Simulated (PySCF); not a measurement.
PySCF was given this input:
```python
from pyscf import gto, scf

mol = gto.Mole()
mol.atom = '''
    C    -0.000000   -0.000000   -0.171462
    H     0.000000    0.000000    1.028772
'''
mol.basis = 'def2-tzvp'
mol.charge = 2
mol.spin = 1
mol.verbose = 3
mol.build()

mf = scf.ROHF(mol)
mf.kernel()
```

Question: Estimate the total energy that PySCF with HF/def2-TZVP returns for this input.

Answer: -37.0790 Eh

Question: Predict the Mulliken (on the basis functions themselves) charges in atom order from HF/def2-TZVP.

Answer: C1 1.41, H2 0.59

Question: Give the nuclear repulsion energy at the level HF/def2-TZVP.

Answer: 2.6454 Eh

These values belong to the state on which the SCF converged, which isn't shown to be the lowest.
